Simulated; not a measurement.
The gradient vanishes at this geometry of hydrogen isocyanide.

```xyz
3

C      1.1207     0.1721    -0.0132
N     -0.0629    -0.0097     0.0006
H     -1.0578    -0.1624     0.0126
```
Charge 0, spin multiplicity 1.

Task: Is this stationary point a minimum or a saddle point for PBE/6-31G, unrestricted? Give the evidence from the Hessian.

Result: Minimum. Modes (cm⁻¹): 568, 568, 1981, 3735. No other multiplicity that converged ends lower. At this point <S²> = 0.00.
